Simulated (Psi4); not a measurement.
# CH6Al− (SMILES [CH3][AlH3-]), step by step

We compute a structure relaxation (singlet CH6Al−, BLYP-D3(BJ)/cc-pVDZ), then a single-point energy (doublet CH6Al, UBLYP-D3(BJ)/cc-pVDZ), then the energy (doublet CH6Al, UBLYP-D3(BJ)/cc-pVDZ), then a structure relaxation (doublet CH6Al, UBLYP-D3(BJ)/cc-pVDZ), then a structure relaxation (doublet CH6Al, UBLYP-D3(BJ)/cc-pVDZ), then the energy (singlet CH6Al−, BLYP-D3(BJ)/cc-pVDZ) of CH6Al. 

Program for the calculation: Psi4 1.11.

## Step 1: The molecule

The species is CH6Al− (8 atoms), meant as a singlet with charge -1. As SMILES, `[CH3][AlH3-]`. Geometry: a GFN2-xTB relaxation, a rough one for these elements and not checked as a minimum. The run starts from this shape.

Bond lengths: C1–Al2 2.053 Å, C1–H3 1.101 Å, C1–H4 1.101 Å, C1–H5 1.101 Å, Al2–H6 1.627 Å, Al2–H7 1.627 Å, Al2–H8 1.627 Å. Some angles: C1–Al2–H6 110.0°, C1–Al2–H7 109.9°, C1–Al2–H8 109.9°, Al2–C1–H3 113.6°, Al2–C1–H4 113.4°, Al2–C1–H5 113.6°, H6–Al2–H7 109.0°, H6–Al2–H8 109.0°, H7–Al2–H8 109.0°, H3–C1–H4 105.1°.

## Step 2: A geometry optimisation at BLYP-D3(BJ)/cc-pVDZ (density fitting) (run 1)

input.dat reads:

```
memory 1600 mb

molecule molecule1 {
  -1 1
  C     -0.185370     0.110880    -1.047660
  Al     0.169610    -0.101930     0.963040
  H     -0.521810    -0.816370    -1.536220
  H      0.700640     0.430360    -1.617480
  H     -0.960790     0.856480    -1.281010
  H     -0.795660     0.899680     1.806550
  H      1.722010     0.255820     1.292680
  H     -0.128620    -1.634930     1.420110
}

set {
  basis cc-pVDZ
}

e, wfn = optimize("blyp-d3bj2b", return_wfn=True)
```

Command:

```
$ psi4 -n 1 input.dat output.dat
```

output.dat:

```text
Psi4 1.11 release

gradient() will perform analytic gradient computation.

   => Loading Basis Set <=

    Name: CC-PVDZ
    Role: ORBITAL
    Keyword: BASIS

   => BLYP-D3(BJ): Empirical Dispersion <=

        s6 =       1.000000
        s8 =       2.699600
        a1 =       0.429800
        a2 =       4.235900

         ---------------------------------------------------------
                                   SCF
                              RKS Reference
                        1 Threads,   1525 MiB Core
         ---------------------------------------------------------

  ==> Geometry <==

    Molecular point group: c1
    Full point group: C1

    Geometry (in Angstrom), charge = -1, multiplicity = 1:

       Center              X                  Y                   Z               Mass
    ------------   -----------------  -----------------  -----------------  -----------------
         C           -0.237954313131     0.142608764948    -1.347418519131    12.000000000000
         AL           0.117025686869    -0.070201235052     0.663281480869    26.981538530000
         H           -0.574394313131    -0.784641235052    -1.835978519131     1.007825032230
[... 4 lines of this table left out ...]
         H           -0.181204313131    -1.603201235052     1.120351480869     1.007825032230

  Running in c1 symmetry.

  Rotational constants: A =      1.66058  B =      0.30813  C =      0.30812 [cm^-1]
  Rotational constants: A =  49782.87328  B =   9237.51987  C =   9237.17186 [MHz]
  Nuclear repulsion =   55.134487672502544

  Charge       = -1
  Multiplicity = 1
  Electrons    = 26
  Nalpha       = 13
  Nbeta        = 13

  ==> Algorithm <==

  SCF Algorithm Type is DF.
  DIIS enabled.
  MOM disabled.
  Fractional occupation disabled.
  Guess Type is SAD.
  Energy threshold   = 1.00e-08
  Density threshold  = 1.00e-08
  Integral threshold = 1.00e-12

  ==> Primary Basis <==

  Basis Set: CC-PVDZ
    Blend: CC-PVDZ
    Number of shells: 32
    Number of basis functions: 62
    Number of Cartesian functions: 64
    Spherical Harmonics?: true
    Max angular momentum: 2

  ==> DFT Potential <==

   => LibXC <=

    Version 7.1.2

   => Composite Functional: BLYP-D3BJ2B <=

    BLYP GGA Exchange-Correlation Functional

    Deriv               =              1
    GGA                 =           TRUE
    Meta                =          FALSE

    Exchange Hybrid     =          FALSE
    MP2 Hybrid          =          FALSE

   => Exchange Functionals <=

    1.0000     XC_GGA_X_B88

   => Correlation Functionals <=

    1.0000     XC_GGA_C_LYP

   => LibXC Density Thresholds  <==

    XC_GGA_C_LYP:  1.00E-14
    XC_GGA_X_B88:  1.00E-15

   => Molecular Quadrature <=

    Radial Scheme          =       TREUTLER
    Pruning Scheme         =           NONE
    Nuclear Scheme         =       TREUTLER

    Blocking Scheme        =         OCTREE
    BS radius alpha        =              1
    Pruning alpha          =              1
    Radial Points          =             75
    Spherical Points       =            302
    Total Points           =         174365
    Total Blocks           =           1354
    Max Points             =            256
    Max Functions          =             62
    Weights Tolerance      =       1.00E-15

   => Loading Basis Set <=

    Name: (CC-PVDZ AUX)
    Role: JKFIT
    Keyword: DF_BASIS_SCF

  ==> Integral Setup <==

  DFHelper Memory: AOs need 0.011 GiB; user supplied 0.828 GiB.
  SCF_SUBTYPE=INCORE selected. In-core MEM_DF algorithm will be used.
  Using in-core AOs.

  ==> MemDFJK: Density-Fitted J/K Matrices <==

    J tasked:                   Yes
    K tasked:                    No
    wK tasked:                   No
    Memory [MiB]:               848
    Algorithm:                 Core
    Schwarz Cutoff:           1E-12
    Mask sparsity (%):       0.0000
    Fitting Condition:        1E-10

   => Auxiliary Basis Set <=

  Basis Set: (CC-PVDZ AUX)
    Blend: CC-PVDZ-JKFIT
    Number of shells: 114
    Number of basis functions: 320
    Number of Cartesian functions: 361
    Spherical Harmonics?: true
    Max angular momentum: 3

  Cached 100.0% of DFT collocation blocks in 0.289 [GiB].

  Minimum eigenvalue in the overlap matrix is 1.4663065921E-02.
  Reciprocal condition number of the overlap matrix is 2.8893253037E-03.
    Using symmetric orthogonalization.

  ==> Pre-Iterations <==

  SCF Guess: Superposition of Atomic Densities via on-the-fly atomic UHF (no occupation information).

   -------------------------
    Irrep   Nso     Nmo
   -------------------------
     A         62      62
   -------------------------
    Total      62      62
   -------------------------

  ==> Iterations <==

                           Total Energy        Delta E     RMS |[F,P]|

   @DF-RKS iter SAD:  -283.44499857716175   -2.83445e+02   0.00000e+00
[... 1 line left out ...]
   @DF-RKS iter   2:  -282.77759472131146    8.67891e-01   2.06918e-02 ADIIS/DIIS
[... 1 line left out ...]
   @DF-RKS iter   4:  -284.11234104032968   -1.38315e-02   7.04443e-04 ADIIS/DIIS
[... 1 line left out ...]
   @DF-RKS iter   6:  -284.11455940221640   -3.09684e-05   3.57911e-05 DIIS
[... 1 line left out ...]
   @DF-RKS iter   8:  -284.11456352468093   -1.54631e-08   4.30830e-07 DIIS
[... 1 line left out ...]
   @DF-RKS iter  10:  -284.11456352518161   -4.49063e-12   7.38825e-09 DIIS
[... 27 lines left out ...]
    Final Occupation by Irrep:
[... 9 lines left out ...]
    Nuclear Repulsion Energy =             55.1344876725025443
[... 1 line left out ...]
    Two-Electron Energy =                 194.0686032590895707
[... 1 line left out ...]
    Empirical Dispersion Energy =          -0.0080053880977899
[... 1 line left out ...]
    Total Energy =                       -284.1145635251816088
[... 15 lines left out ...]
 Dipole Y            :         -0.1087241            0.2351748            0.1264507
[... 74 lines left out ...]
    Weights Tolerance      =       1.00E-15
[... 49 lines left out ...]
	Measures of convergence in internal coordinates in au.
[... 6 lines left out ...]
	  Convergence Criteria     1.00e-06 *    3.00e-04 *             o    1.20e-03 *             o~
[... 126 lines left out ...]
                           Total Energy        Delta E     RMS |[F,P]|
[... 2 lines left out ...]
   @DF-RKS iter   1:  -284.11568975766988   -9.21811e-03   1.67781e-04 ADIIS/DIIS
[... 1 line left out ...]
   @DF-RKS iter   3:  -284.11576559717253   -1.92058e-04   2.24500e-05 DIIS
[... 1 line left out ...]
   @DF-RKS iter   5:  -284.11576696655271   -2.38899e-08   5.08996e-07 DIIS
[... 1 line left out ...]
   @DF-RKS iter   7:  -284.11576696742554   -2.84786e-11   1.47021e-08 DIIS
[... 1 line left out ...]
  Energy and wave function converged.
[... 12 lines left out ...]
  @DF-RKS Final Energy:  -284.11576696742566
[... 4 lines left out ...]
    One-Electron Energy =                -505.5856568831788991
[... 1 line left out ...]
    DFT Exchange-Correlation Energy =     -26.4092709485325301
[... 1 line left out ...]
    VV10 Nonlocal Energy =                  0.0000000000000000
[... 15 lines left out ...]
 Dipole X            :          0.1785022           -0.3887768           -0.2102746
[... 1 line left out ...]
 Dipole Z            :          1.0217759           -2.2122857           -1.1905098
[... 90 lines left out ...]
	                                 ==> Convergence Check <==
[... 6 lines left out ...]
	   Step    Total Energy     Delta E     Max Force     RMS Force      Max Disp      RMS Disp
[... 71 lines left out ...]
    Weights Tolerance      =       1.00E-15
[... 21 lines left out ...]
   @DF-RKS iter   0:  -284.11533189359818   -2.84115e+02   8.77632e-05
[... 1 line left out ...]
   @DF-RKS iter   2:  -284.11578370318301    1.56127e-08   1.47342e-05 DIIS
[... 1 line left out ...]
   @DF-RKS iter   4:  -284.11578426246604   -3.77769e-08   7.81354e-07 DIIS
[... 1 line left out ...]
   @DF-RKS iter   6:  -284.11578426409409   -3.71188e-11   9.74658e-09 DIIS
[... 7 lines left out ...]
    Final Occupation by Irrep:
[... 9 lines left out ...]
    Nuclear Repulsion Energy =             54.4562943995292841
[... 1 line left out ...]
    Two-Electron Energy =                 193.2921295271548559
[... 1 line left out ...]
    Empirical Dispersion Energy =          -0.0079479944645483
[... 1 line left out ...]
    Total Energy =                       -284.1157842640940885
[... 15 lines left out ...]
 Dipole Y            :         -0.1076467            0.2342547            0.1266080
[... 43 lines left out ...]
    Weights Tolerance      =       1.00E-15
[... 49 lines left out ...]
	Measures of convergence in internal coordinates in au.
[... 6 lines left out ...]
	  Convergence Criteria     1.00e-06 *    3.00e-04 *             o    1.20e-03 *             o
[... 89 lines left out ...]
                           Total Energy        Delta E     RMS |[F,P]|
[... 2 lines left out ...]
   @DF-RKS iter   1:  -284.11578562072629    1.37649e-04   3.84156e-06 DIIS
[... 1 line left out ...]
   @DF-RKS iter   3:  -284.11578566734272   -1.35433e-08   3.82562e-07 DIIS
[... 1 line left out ...]
   @DF-RKS iter   5:  -284.11578566783254   -4.93401e-11   4.85441e-08 DIIS
[... 1 line left out ...]
  Energy and wave function converged.
[... 17 lines left out ...]
    Virtual:

      14A      0.195163    15A      0.233909    16A      0.233911
      17A      0.255501    18A      0.273282    19A      0.273294
      20A      0.311027    21A      0.386037    22A      0.403575
[... 12 lines of this table left out ...]
      59A      2.224816    60A      2.478826    61A      2.538563
      62A      2.538569

    Final Occupation by Irrep:
              A
    DOCC [    13 ]
    NA   [    13 ]
    NB   [    13 ]

  @DF-RKS Final Energy:  -284.11578566783749

   => Energetics <=

    Nuclear Repulsion Energy =             54.4527009307493799
    One-Electron Energy =                -505.4417063080996968
    Two-Electron Energy =                 193.2877745844928086
    DFT Exchange-Correlation Energy =     -26.4066063952987911
    Empirical Dispersion Energy =          -0.0079484796811651
    VV10 Nonlocal Energy =                  0.0000000000000000
    Total Energy =                       -284.1157856678374856

Computation Completed

Properties will be evaluated at   0.000000,   0.000000,   0.000000 [a0]

Properties computed using the SCF density matrix

 Multipole Moments:

 ------------------------------------------------------------------------------------
     Multipole            Electronic (a.u.)      Nuclear  (a.u.)        Total (a.u.)
 ------------------------------------------------------------------------------------

 L = 1.  Multiply by 2.5417464519 to convert [e a0] to [Debye]
 Dipole X            :          0.1770311           -0.3877649           -0.2107337
 Dipole Y            :         -0.1069680            0.2336049            0.1266369
 Dipole Z            :          1.0073781           -2.2012309           -1.1938528
 Magnitude           :                                                    1.2189053

 ------------------------------------------------------------------------------------

	total time  =          3 seconds =       0.05 minutes

         ------------------------------------------------------------
                                   SCF GRAD
         ------------------------------------------------------------

  ==> Geometry <==

    Molecular point group: c1
    Full point group: C1

    Geometry (in Angstrom), charge = -1, multiplicity = 1:

       Center              X                  Y                   Z               Mass
    ------------   -----------------  -----------------  -----------------  -----------------
         C           -0.240071201150     0.144267246527    -1.360387988025    12.000000000000
         AL           0.117865982488    -0.070852237738     0.668050321355    26.981538530000
         H           -0.581220428056    -0.803973581455    -1.840635379454     1.007825032230
[... 4 lines of this table left out ...]
         H           -0.187500415894    -1.635762808956     1.131275487060     1.007825032230

  Nuclear repulsion =   54.452700930749380

   => Molecular Quadrature <=

    Radial Scheme          =       TREUTLER
    Pruning Scheme         =           NONE
    Nuclear Scheme         =       TREUTLER

    Blocking Scheme        =         OCTREE
    BS radius alpha        =              1
    Pruning alpha          =              1
    Radial Points          =             75
    Spherical Points       =            302
    Total Points           =         174432
    Total Blocks           =           1352
    Max Points             =            256
    Max Functions          =             62
    Weights Tolerance      =       1.00E-15

  -Total Gradient:
     Atom            X                  Y                   Z
    ------   -----------------  -----------------  -----------------
       1        0.000042957061    -0.000034069244     0.000305763854
       2       -0.000005044020     0.000006121308    -0.000037489535
       3       -0.000010490088     0.000017866684    -0.000094650781
[... 4 lines of this table left out ...]
       8       -0.000002488889    -0.000025387864     0.000002607006

	total time  =          2 seconds =       0.03 minutes

    			-----------------------------------------

    			 OPTKING 3.0: for geometry optimizations

    			        with contributions from

    			-----------------------------------------

	                            ===> Fragment 1 <==

	 Z (Atomic Numbers)          Masses                          Geom
	       6.000000            12.000000         -0.45366882  0.27262558 -2.57076072
	      13.000000            26.981539          0.22273443 -0.13389132  1.26243215
	       1.000000             1.007825         -1.09834743 -1.51928988 -3.47829676
[... 4 lines of this table left out ...]
	       1.000000             1.007825         -0.35432443 -3.09114372  2.13780084

	 - Coordinate -           - BOHR/RAD -       - ANG/DEG -
	 R(1,2)           =         3.913585           2.070980
	 R(1,3)           =         2.109548           1.116325
	 R(1,4)           =         2.109561           1.116332
[... 24 lines of this table left out ...]
	 D(5,1,2,8)       =         2.095823         120.081815

	        --- Internal Coordinate Step in ANG or DEG, aJ/ANG or AJ/DEG ---
	-------------------------------------------------------------------------------
	           Coordinate      Previous         Force          Change          New
	           ----------      --------        ------          ------        ------
	               R(1,2)       2.07098        0.00023        0.00024       2.07122
	               R(1,3)       1.11632       -0.00024       -0.00013       1.11619
	               R(1,4)       1.11633       -0.00026       -0.00014       1.11619
[... 24 lines of this table left out ...]
	           D(5,1,2,8)     120.08182       -0.00000        0.03822     120.12003
	-------------------------------------------------------------------------------

	                                 ==> Convergence Check <==

	Measures of convergence in internal coordinates in au.

	Criteria marked as inactive (o), active & met (*), and active & unmet ( ).

	----------------------------------------------------------------------------------------------
	   Step    Total Energy     Delta E     Max Force     RMS Force      Max Disp      RMS Disp
	----------------------------------------------------------------------------------------------
	  Convergence Criteria     1.00e-06 *    3.00e-04 *             o    1.20e-03 *             o
	----------------------------------------------------------------------------------------------
	     4    -284.11578567   -1.40e-06      9.89e-05 *    4.40e-05 o    1.11e-03 *    6.82e-04 o  ~
	----------------------------------------------------------------------------------------------

Next Geometry in Ang
	Fragment 1 (Ang)

	    C  -0.2401026934   0.1443381378  -1.3609386048
	   Al   0.1178674034  -0.0708423147   0.6677363381
	    H  -0.5817768085  -0.8041818730  -1.8399481140
[... 4 lines of this table left out ...]
	    H  -0.1872123729  -1.6357536035   1.1309528942

    Final optimized geometry and variables:
    Molecular point group: c1
    Full point group: C1

    Geometry (in Angstrom), charge = -1, multiplicity = 1:

    C           -0.240071201150     0.144267246527    -1.360387988025
    AL           0.117865982488    -0.070852237738     0.668050321355
    H           -0.581220428056    -0.803973581455    -1.840635379454
[... 4 lines of this table left out ...]
    H           -0.187500415894    -1.635762808956     1.131275487060

    Psi4 run time: 0:00:25.08

[set-up sections that repeat, and orbital energies of the middle runs, are left out above]
```

The script printed:

```text
Optimizer: Optimization complete!
```

It took 27 s on 1 thread of AMD EPYC 7R43 (Zen 3), shared host; peak memory 0.6 GiB.

Steps, from the record of the run:

```tsv
step	energy from the first frame kept (eV)	largest force (eV/Å)
0	0.0000	0.5305
1	-0.0327	0.0958
2	-0.0332	0.0480
3	-0.0333	0.0160
```

After the run. Bond lengths: C1–Al2 2.071 Å, C1–H3 1.116 Å, C1–H4 1.116 Å, C1–H5 1.116 Å, Al2–H6 1.660 Å, Al2–H7 1.660 Å, Al2–H8 1.660 Å. Some angles: C1–Al2–H6 109.8°, C1–Al2–H7 109.8°, C1–Al2–H8 109.8°, Al2–C1–H3 112.7°, Al2–C1–H4 112.7°, Al2–C1–H5 112.7°, H6–Al2–H7 109.1°, H6–Al2–H8 109.1°, H7–Al2–H8 109.1°, H3–C1–H4 106.1°.

(Continued in part 2 of 3.)
